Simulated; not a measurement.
# Reading a saddle point

A first-order saddle point of AlH$_{3}$S$_{2}$, singlet, PBE0-D4/def2-TZVP, with one imaginary mode of 167i cm⁻¹:

Al1  (-1.072, 0.007, -0.290)
S2  (1.237, 0.821, 0.203)
S3  (-0.507, -1.735, -1.202)
H4  (1.191, -0.441, -0.413)
H5  (-2.114, 1.050, 0.259)
H6  (1.266, 0.298, 1.442)
(Å)

Computed with an electronic-structure code (basis: def2-TZVPP and def2-QZVPP); correlated methods freeze the cores. Extrapolation: Hartree–Fock as exp(−7.88 √X), correlation as X^−2.97.

Q: Which contacts change along the imaginary mode, and what lies on either side? (Judge from chemistry; the calculation decides.)

A: By the calculation: The step is AlH₃S₂ ([SH][AlH][SH]) → AlHS ([AlH][S]) + H₂S (still joined by a long Al–S bond), with the molecules in contact on both sides. Shortening one way: S2–H4; lengthening the same way: Al1–S2, S3–H4.
| pair | one side (Å) | saddle (Å) | other side (Å) |
| --- | --- | --- | --- |
| S2–H4 | 3.49 | 1.41 | 1.35 |
| Al1–S2 | 2.18 | 2.50 | 2.54 |
| S3–H4 | 1.34 | 2.28 | 3.12 |

Q: Which side is lower, and how far does the saddle lie above each? (An estimate is asked for; the value comes from the calculation.)

A: Computed: The side with Al1–S2, S3–H4 short is lower by 161.1 kJ/mol; the saddle lies 169.2 kJ/mol above it and 8.1 kJ/mol above the other (CCSD(T) at an estimated basis limit (MP2 extrapolated from triple and quadruple zeta, plus CCSD(T) − MP2 in triple zeta); electronic energies).

T1 diagnostic: at most 0.018.

Labels in which every atom is bracketed show which atoms are joined, not bond orders.

For scale, one of the runs: CCSD(T)/def2-TZVPP, 168 basis functions, launched by `dft run in.yaml --threads 2 --pin off --events-out ev --progress --plain --max-ram 4352MiB`. Hardware: 2 CPU threads of an Arm Neoverse V2, shared host. Wall time 15 s; peak host memory 1.2 GiB.
